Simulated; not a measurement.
Basis-set extrapolation for CH$_{2}$FNO (`N=C(O)F`) (PBE0-D4/def2-TZVP geometry, frozen core, the Gaussian-basis code of the program). Multiplicity 1, RHF reference.

```tsv
	def2-TZVPP	def2-QZVPP
HF	-267.899788	-267.911651
MP2 correlation	-0.839256	-0.907445
CCSD(T) correlation	-0.879284	not run
```

Energies in hartree. Use E(X) = E(∞) + A·exp(−7.88·√X) for Hartree–Fock and E(X) = E(∞) + B·X^(−2.97) for correlation, with X = 3 and 4, and add CCSD(T) minus MP2 of the smaller set to the MP2 limit.

Task: What is the CCSD(T) energy at the basis-set limit?

Result: HF limit: -267.911651 + (-0.011863) × 0.13774 = -267.91329. MP2 limit: -0.907445 + (-0.068189) × 0.74074 = -0.95796. Higher-order term: -0.879284 − (-0.839256) = -0.04003. Total: -268.91128 hartree, 3.60 eV below CCSD(T)/def2-TZVPP.

Wall times of runs on this molecule (6 atoms): PBE0-D4/def2-TZVPP single point, 1.2 s; PBE0-D4/def2-TZVP vibrational analysis, 36 s. They ran on 2 threads of Arm Neoverse V2. The hosts were shared, and the program was a development build.
